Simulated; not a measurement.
Born–Oppenheimer molecular dynamics of BClFH₃ (6 atoms, charge 0, multiplicity 1). It starts at the highest image of a converged band, a first-order saddle point between two minima.

These are results of an electronic-structure code, RKS r2SCAN/6-31G*, not measurements.

| Item | Value |
| --- | --- |
| ensemble | NVE (velocity Verlet) |
| time step | 0.5 fs |
| steps asked | 200 |
| starting velocities drawn for | 100 K |
| seed | 5562 |

Frames 2.5 fs apart, positions in Å, forces in eV/Å.

Velocities at 30.0 fs (Å/ps):

```
B 1.10 11.16 4.93
F -0.49 7.56 -3.07
H -9.64 15.38 -2.47
H 3.51 2.26 3.06
Cl 0.03 -6.18 -0.54
H 2.66 -62.59 23.35
```

```xyz
6
Properties=species:S:1:pos:R:3:forces:R:3 time_fs=30.0 energy_less_start_eV=-0.421 T=915
B 0.004 -0.006 0.146 0.21 0.26 -1.93
F 0.003 0.184 1.455 -0.22 1.18 1.73
H 1.056 0.166 -0.430 -0.18 -0.06 0.09
H -1.033 -0.023 -0.472 0.05 0.19 0.22
Cl 0.076 -2.211 0.544 0.13 -1.37 -0.11
H 0.137 -1.787 1.761 0.01 -0.21 0.00
6
Properties=species:S:1:pos:R:3:forces:R:3 time_fs=32.5 energy_less_start_eV=-0.468 T=1005
B 0.007 0.022 0.153 -0.10 0.17 -1.92
F 0.002 0.204 1.450 -0.15 1.09 2.05
H 1.030 0.203 -0.435 0.26 -0.05 -0.05
H -1.025 -0.012 -0.459 -0.15 0.14 0.11
Cl 0.076 -2.227 0.543 0.16 -1.20 0.29
H 0.143 -1.949 1.815 -0.02 -0.14 -0.47
6
Properties=species:S:1:pos:R:3:forces:R:3 time_fs=35.0 energy_less_start_eV=-0.519 T=1103
B 0.009 0.052 0.149 -0.24 0.21 -1.20
F 0.000 0.229 1.452 -0.05 0.91 1.66
H 1.019 0.236 -0.443 0.47 -0.06 -0.13
H -1.025 0.007 -0.439 -0.31 0.07 -0.06
Cl 0.077 -2.246 0.542 0.16 -1.15 0.36
H 0.149 -2.119 1.842 -0.03 0.03 -0.62
6
Properties=species:S:1:pos:R:3:forces:R:3 time_fs=37.5 energy_less_start_eV=-0.576 T=1213
B 0.011 0.082 0.139 -0.17 0.37 -0.36
F -0.003 0.256 1.459 0.05 0.69 0.75
H 1.033 0.266 -0.457 0.16 -0.14 0.02
H -1.042 0.030 -0.422 -0.15 0.01 -0.12
Cl 0.077 -2.267 0.542 0.11 -1.12 -0.05
H 0.153 -2.288 1.835 0.00 0.19 -0.24
6
Properties=species:S:1:pos:R:3:forces:R:3 time_fs=40.0 energy_less_start_eV=-0.593 T=1247
B 0.011 0.115 0.127 -0.16 0.50 0.42
F -0.004 0.285 1.468 0.13 0.49 -0.25
H 1.055 0.287 -0.469 -0.27 -0.20 0.21
H -1.066 0.054 -0.412 0.20 0.00 -0.07
Cl 0.078 -2.289 0.541 0.07 -1.01 -0.45
H 0.158 -2.446 1.813 0.02 0.21 0.14
6
Properties=species:S:1:pos:R:3:forces:R:3 time_fs=42.5 energy_less_start_eV=-0.592 T=1244
B 0.011 0.151 0.117 -0.27 0.49 1.17
F -0.006 0.316 1.476 0.17 0.36 -1.02
H 1.064 0.298 -0.470 -0.33 -0.16 0.20
H -1.079 0.078 -0.406 0.37 0.01 -0.06
Cl 0.079 -2.313 0.540 0.05 -0.93 -0.27
H 0.163 -2.591 1.797 0.01 0.24 -0.02
6
Properties=species:S:1:pos:R:3:forces:R:3 time_fs=45.0 energy_less_start_eV=-0.603 T=1266
B 0.009 0.189 0.113 -0.37 0.35 1.76
F -0.007 0.347 1.481 0.16 0.29 -1.40
H 1.054 0.298 -0.460 -0.01 -0.06 0.02
H -1.073 0.103 -0.405 0.18 0.02 -0.13
Cl 0.080 -2.339 0.539 0.06 -0.92 0.07
H 0.169 -2.721 1.779 -0.01 0.32 -0.32
6
Properties=species:S:1:pos:R:3:forces:R:3 time_fs=47.5 energy_less_start_eV=-0.633 T=1324
B 0.004 0.229 0.119 -0.25 0.16 1.82
F -0.008 0.380 1.482 0.10 0.28 -1.35
H 1.044 0.296 -0.448 0.26 0.04 -0.09
H -1.056 0.129 -0.411 -0.14 0.04 -0.17
Cl 0.082 -2.366 0.537 0.03 -0.79 -0.01
H 0.174 -2.833 1.743 -0.01 0.27 -0.20
6
Properties=species:S:1:pos:R:3:forces:R:3 time_fs=50.0 energy_less_start_eV=-0.675 T=1406
B -0.001 0.270 0.135 0.05 -0.07 1.00
F -0.008 0.414 1.479 0.01 0.32 -0.84
H 1.047 0.295 -0.441 0.11 0.10 0.04
H -1.046 0.157 -0.426 -0.19 0.09 -0.04
Cl 0.083 -2.395 0.536 -0.01 -0.50 -0.37
H 0.179 -2.929 1.697 0.02 0.07 0.20
6
Properties=species:S:1:pos:R:3:forces:R:3 time_fs=52.5 energy_less_start_eV=-0.694 T=1442
B -0.006 0.311 0.156 0.24 -0.33 -0.40
F -0.008 0.449 1.473 -0.08 0.38 0.09
H 1.056 0.300 -0.430 -0.19 0.15 0.22
H -1.046 0.191 -0.444 0.02 0.16 0.22
Cl 0.084 -2.424 0.533 -0.02 -0.35 -0.38
H 0.186 -3.021 1.661 0.03 0.00 0.26
6
Properties=species:S:1:pos:R:3:forces:R:3 time_fs=55.0 energy_less_start_eV=-0.686 T=1428
B -0.010 0.349 0.175 0.24 -0.51 -1.60
F -0.009 0.485 1.468 -0.16 0.45 1.15
H 1.055 0.314 -0.407 -0.18 0.17 0.19
H -1.046 0.234 -0.448 0.10 0.18 0.35
Cl 0.085 -2.455 0.531 0.01 -0.45 0.00
H 0.194 -3.112 1.638 -0.01 0.17 -0.10
6
Properties=species:S:1:pos:R:3:forces:R:3 time_fs=57.5 energy_less_start_eV=-0.683 T=1422
B -0.012 0.385 0.185 0.17 -0.50 -1.88
F -0.010 0.522 1.466 -0.21 0.46 1.82
H 1.045 0.337 -0.374 0.14 0.12 -0.07
H -1.040 0.287 -0.433 -0.10 0.13 0.21
Cl 0.086 -2.486 0.528 0.02 -0.47 0.16
H 0.201 -3.193 1.610 -0.03 0.26 -0.25
```

Of the whole run (100 fs, mean temperature of the second half 1464 K): The conserved energy stayed within 0.025 meV per atom of its start (net change 0.00017 meV per atom), so the integration is sound. The system heated up, since it started high on the potential surface and ran downhill. A run of 0.1 ps of so small a system gives no equilibrium averages. The orbitals stay closed-shell, which can raise the energy where a bond breaks towards radicals; this wasn't checked here.

The run took 5.8 min on 1 thread of Arm Neoverse V2, on a shared host, peak memory 0.1 GiB.
